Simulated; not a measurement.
**Nudged elastic band run: H$_{7}$NSSi**

The input (input.yaml):

```yaml
crystal:
  periodic: [false, false, false]
  atoms:
    - { symbol: Si, position_ang: [-0.54262, -0.317654, -0.549535] }
    - { symbol: S, position_ang: [1.373936, 0.631373, -0.116805] }
    - { symbol: H, position_ang: [-0.129359, -1.514511, -1.327779] }
    - { symbol: H, position_ang: [-1.200738, -0.664814, 0.738896] }
    - { symbol: "N", position_ang: [-1.711217, 0.572709, -1.461721] }
    - { symbol: H, position_ang: [2.439823, -1.018593, 2.377399] }
    - { symbol: H, position_ang: [2.677593, -1.377746, 3.006661] }
    - { symbol: H, position_ang: [0.879341, 1.555206, 0.74122] }
    - { symbol: H, position_ang: [-2.287015, 1.268977, -0.995618] }
    - { symbol: H, position_ang: [-1.499845, 0.865152, -2.412719] }
basis:
  gaussian: { orbitals: def2-SVP }
hamiltonian:
  xc: b3lyp
neb:
  order_check: false
  images: 5
  f_tol: 0.05
  max_iterations: 60
  final_atoms:
    - { symbol: Si, position_ang: [-1.01458243, -1.15560712, 0.22220655] }
    - { symbol: S, position_ang: [2.35048797, 1.71651762, -0.33171028] }
    - { symbol: H, position_ang: [0.09356799, -2.0077146, -0.30435984] }
    - { symbol: H, position_ang: [-2.31974575, -1.86329616, 0.06993556] }
    - { symbol: "N", position_ang: [-1.07178796, 0.30367067, -0.71017565] }
    - { symbol: H, position_ang: [2.74206946, 0.42728333, -0.2053543] }
    - { symbol: H, position_ang: [-0.77088946, -1.00935689, 1.69940234] }
    - { symbol: H, position_ang: [2.08473457, 1.822286, 0.99111467] }
    - { symbol: H, position_ang: [-1.87743552, 0.91648363, -0.61981283] }
    - { symbol: H, position_ang: [-0.21651987, 0.84983252, -0.81124722] }
  initial_path:
    images:
      - { positions_ang: [[-0.54262, -0.317654, -0.549535], [1.373936, 0.631373, -0.116805], [-0.129359, -1.514511, -1.327779], [-1.200738, -0.664814, 0.738896], [-1.711217, 0.572709, -1.461721], [2.439823, -1.018593, 2.377399], [2.677593, -1.377746, 3.006661], [0.879341, 1.555206, 0.74122], [-2.287015, 1.268977, -0.995618], [-1.499845, 0.865152, -2.412719]] }
      - { positions_ang: [[-0.45876393, -0.39329674, -0.37341369], [1.47817428, 0.75524248, -0.00265969], [0.00687798, -1.5293173, -1.18023167], [-1.14511346, -0.54254297, 0.89382819], [-1.58837207, 0.46066092, -1.35368555], [2.17779656, -0.85773365, 1.97016029], [2.10847537, -1.33021987, 2.40056373], [0.98014434, 1.59003881, 0.91467864], [-2.18027759, 1.17335431, -0.95316335], [-1.37904248, 0.67391301, -2.3160779]] }
      - { positions_ang: [[-0.37490787, -0.46893947, -0.19729238], [1.58241256, 0.87911196, 0.11148563], [0.14311496, -1.54412361, -1.03268434], [-1.08948892, -0.42027193, 1.04876038], [-1.46552714, 0.34861284, -1.2456501], [1.91577012, -0.69687429, 1.56292157], [1.53935775, -1.28269374, 1.79446647], [1.08094768, 1.62487162, 1.08813728], [-2.07354018, 1.07773163, -0.9107087], [-1.25823996, 0.48267401, -2.21943681]] }
      - { positions_ang: [[-0.2910518, -0.54458221, -0.02117108], [1.68665085, 1.00298143, 0.22563094], [0.27935194, -1.55892991, -0.88513701], [-1.03386439, -0.2980009, 1.20369256], [-1.34268221, 0.23656476, -1.13761464], [1.65374368, -0.53601494, 1.15568286], [0.97024012, -1.23516762, 1.1883692], [1.18175101, 1.65970443, 1.26159592], [-1.96680277, 0.98210894, -0.86825405], [-1.13743744, 0.29143502, -2.12279571]] }
      - { positions_ang: [[-0.53222868, -0.74825718, 0.0599548], [1.90792989, 1.24082683, 0.03985053], [0.21742396, -1.70852481, -0.69154462], [-1.46249151, -0.81976599, 0.82577356], [-1.25238413, 0.2589334, -0.99513498], [2.01651894, -0.21491552, 0.70200381], [0.38986359, -1.15989737, 1.35871358], [1.48274553, 1.71389828, 1.1714355], [-1.93701369, 0.96023384, -0.78544031], [-0.83046492, 0.47756752, -1.68561288]] }
      - { positions_ang: [[-0.77340555, -0.95193215, 0.14108068], [2.12920893, 1.47867223, -0.14592987], [0.15549598, -1.8581197, -0.49795223], [-1.89111863, -1.34153107, 0.44785456], [-1.16208604, 0.28130203, -0.85265531], [2.3792942, 0.10618391, 0.24832475], [-0.19051293, -1.08462713, 1.52905796], [1.78374005, 1.76809214, 1.08127508], [-1.9072246, 0.93835874, -0.70262657], [-0.52349239, 0.66370002, -1.24843005]] }
      - { positions_ang: [[-1.01458243, -1.15560712, 0.22220655], [2.35048797, 1.71651762, -0.33171028], [0.09356799, -2.0077146, -0.30435984], [-2.31974575, -1.86329616, 0.06993556], [-1.07178796, 0.30367067, -0.71017565], [2.74206946, 0.42728333, -0.2053543], [-0.77088946, -1.00935689, 1.69940234], [2.08473457, 1.822286, 0.99111467], [-1.87743552, 0.91648363, -0.61981283], [-0.21651987, 0.84983252, -0.81124722]] }
```

Command:

```bash
$ dft run input.yaml --threads 2 --pin off --max-ram 3072MiB --backend cpu --events-out ev --progress --plain --runs-dir out
```

Output, in part (warnings, iteration lines, the closing report on the highest movable image, with atoms numbered from 0):

```
NEB end point (image 0): max|allowed force component| = 2.935e-2 eV/Å (the criterion of neb.relax_end_points is 1.000e-2)
NEB end point (image 6): max|allowed force component| = 2.210e-2 eV/Å (the criterion of neb.relax_end_points is 1.000e-2)
NEB iter   1: max|band force component| = 1.207e1 eV/Å  barrier→ = 4.9319 eV  barrier← = 4.6586 eV  Δτ_max = 0.2000 Å  (174 SCF iters)
NEB iter   2: max|band force component| = 3.375e0 eV/Å  barrier→ = 1.9814 eV  barrier← = 1.7081 eV  Δτ_max = 0.1971 Å  (138 SCF iters)
NEB iter   3: max|band force component| = 1.507e0 eV/Å  barrier→ = 2.1061 eV  barrier← = 1.8328 eV  Δτ_max = 0.1994 Å  (134 SCF iters)
NEB iter   4: max|band force component| = 6.102e-1 eV/Å  barrier→ = 2.2701 eV  barrier← = 1.9968 eV  Δτ_max = 0.1894 Å  (131 SCF iters)
NEB iter   5: max|band force component| = 6.838e-1 eV/Å  barrier→ = 2.2804 eV  barrier← = 2.0071 eV  CI = image 3  Δτ_max = 0.2000 Å  (125 SCF iters)
NEB iter   6: max|band force component| = 6.143e-1 eV/Å  barrier→ = 2.4093 eV  barrier← = 2.1360 eV  CI = image 3  Δτ_max = 0.2000 Å  (126 SCF iters)
NEB iter   7: max|band force component| = 1.659e0 eV/Å  barrier→ = 2.3527 eV  barrier← = 2.0794 eV  CI = image 3  Δτ_max = 0.1006 Å  (127 SCF iters)
NEB iter   8: max|band force component| = 2.840e-1 eV/Å  barrier→ = 2.3324 eV  barrier← = 2.0591 eV  CI = image 3  Δτ_max = 0.1578 Å  (127 SCF iters)
NEB iter   9: max|band force component| = 2.512e-1 eV/Å  barrier→ = 2.3140 eV  barrier← = 2.0407 eV  CI = image 3  Δτ_max = 0.1976 Å  (129 SCF iters)
NEB iter  10: max|band force component| = 4.883e-1 eV/Å  barrier→ = 2.2847 eV  barrier← = 2.0114 eV  CI = image 3  Δτ_max = 0.1000 Å  (128 SCF iters)
NEB iter  11: max|band force component| = 3.874e-1 eV/Å  barrier→ = 2.2561 eV  barrier← = 1.9828 eV  CI = image 3  Δτ_max = 0.0995 Å  (128 SCF iters)
NEB iter  12: max|band force component| = 3.774e-1 eV/Å  barrier→ = 2.2286 eV  barrier← = 1.9552 eV  CI = image 3  Δτ_max = 0.0993 Å  (126 SCF iters)
NEB iter  13: max|band force component| = 3.499e-1 eV/Å  barrier→ = 2.2040 eV  barrier← = 1.9306 eV  CI = image 3  Δτ_max = 0.0993 Å  (122 SCF iters)
NEB iter  14: max|band force component| = 2.726e-1 eV/Å  barrier→ = 2.1854 eV  barrier← = 1.9121 eV  CI = image 3  Δτ_max = 0.0993 Å  (125 SCF iters)
NEB iter  15: max|band force component| = 2.189e-1 eV/Å  barrier→ = 2.1815 eV  barrier← = 1.9082 eV  CI = image 3  Δτ_max = 0.0992 Å  (124 SCF iters)
NEB iter  16: max|band force component| = 1.442e-1 eV/Å  barrier→ = 2.1738 eV  barrier← = 1.9004 eV  CI = image 3  Δτ_max = 0.0673 Å  (126 SCF iters)
NEB iter  17: max|band force component| = 1.741e-1 eV/Å  barrier→ = 2.1714 eV  barrier← = 1.8981 eV  CI = image 3  Δτ_max = 0.0337 Å  (123 SCF iters)
NEB iter  18: max|band force component| = 1.112e-1 eV/Å  barrier→ = 2.1700 eV  barrier← = 1.8967 eV  CI = image 3  Δτ_max = 0.0337 Å  (121 SCF iters)
NEB iter  19: max|band force component| = 1.146e-1 eV/Å  barrier→ = 2.1698 eV  barrier← = 1.8965 eV  CI = image 3  Δτ_max = 0.0169 Å  (120 SCF iters)
NEB iter  20: max|band force component| = 1.046e-1 eV/Å  barrier→ = 2.1696 eV  barrier← = 1.8963 eV  CI = image 3  Δτ_max = 0.0169 Å  (113 SCF iters)
NEB iter  21: max|band force component| = 7.834e-2 eV/Å  barrier→ = 2.1695 eV  barrier← = 1.8962 eV  CI = image 3  Δτ_max = 0.0169 Å  (109 SCF iters)
NEB iter  22: max|band force component| = 4.589e-2 eV/Å  barrier→ = 2.1695 eV  barrier← = 1.8962 eV  CI = image 3  Δτ_max = 0.0000 Å  (238 SCF iters)
Total energy: -20309.68203058 eV, -746.3670482268 hartree
Atom 0 at    -0.245620    -0.714230    -0.007848 Å, force     0.005721     0.000765    -0.002690 eV/Å
Atom 1 at     1.932876     0.650857    -0.233629 Å, force    -0.002143     0.001112    -0.002699 eV/Å
Atom 2 at     0.522300    -1.799620    -0.665204 Å, force    -0.000623    -0.001190     0.000568 eV/Å
Atom 3 at    -1.385333    -1.376551     0.718390 Å, force    -0.001948    -0.001619    -0.000862 eV/Å
Atom 4 at    -1.118724     0.542293    -0.767057 Å, force    -0.006335    -0.000414     0.002027 eV/Å
Atom 5 at     1.160230    -0.240797     1.139280 Å, force    -0.003759    -0.001299     0.003670 eV/Å
Atom 6 at     0.513561    -0.734521     1.588232 Å, force     0.002241     0.002232    -0.001764 eV/Å
Atom 7 at     1.450059     1.817838     0.258756 Å, force     0.001214     0.000933     0.000333 eV/Å
Atom 8 at    -2.128233     0.603181    -0.672493 Å, force     0.003844     0.003156    -0.000986 eV/Å
Atom 9 at    -0.701218     1.251648    -1.358428 Å, force     0.001787    -0.003676     0.002404 eV/Å
Dipole moment:    -0.526540     0.149698     0.046567 e Å
```

The run converged. Neighbouring images differ by up to 1.8 eV, so the band resolves the path poorly. A vibrational analysis at the climbing image gives one clearly imaginary mode, 1039i cm⁻¹: a first-order saddle point. The orbitals stay closed-shell, which can raise the energy where a bond breaks towards radicals; this wasn't checked here.

Final band (atoms are numbered from 1 in the order of the input):

```json
{"image": "0", "path coordinate (Å)": "0.00", "energy (eV)": "0.00", "Si1–S2 (Å)": "2.18", "H6–H7 (Å)": "0.76", "Si1–H7 (Å)": "4.91"}
{"image": "1", "path coordinate (Å)": "1.64", "energy (eV)": "0.01", "Si1–S2 (Å)": "2.18", "H6–H7 (Å)": "0.76", "Si1–H7 (Å)": "3.99"}
{"image": "2", "path coordinate (Å)": "3.27", "energy (eV)": "0.34", "Si1–S2 (Å)": "2.19", "H6–H7 (Å)": "0.76", "Si1–H7 (Å)": "2.91"}
{"image": "3", "path coordinate (Å)": "4.91", "energy (eV)": "2.17", "Si1–S2 (Å)": "2.58", "H6–H7 (Å)": "0.93", "Si1–H7 (Å)": "1.77"}
{"image": "4", "path coordinate (Å)": "6.18", "energy (eV)": "0.42", "Si1–S2 (Å)": "3.46", "H6–H7 (Å)": "1.90", "Si1–H7 (Å)": "1.51"}
{"image": "5", "path coordinate (Å)": "7.46", "energy (eV)": "0.29", "Si1–S2 (Å)": "4.04", "H6–H7 (Å)": "2.97", "Si1–H7 (Å)": "1.50"}
{"image": "6", "path coordinate (Å)": "8.74", "energy (eV)": "0.27", "Si1–S2 (Å)": "4.46", "H6–H7 (Å)": "4.25", "Si1–H7 (Å)": "1.50"}
```

The run took 3.2 min on 2 threads of Arm Neoverse V1, with other jobs on the host, peak memory 0.18 GiB.
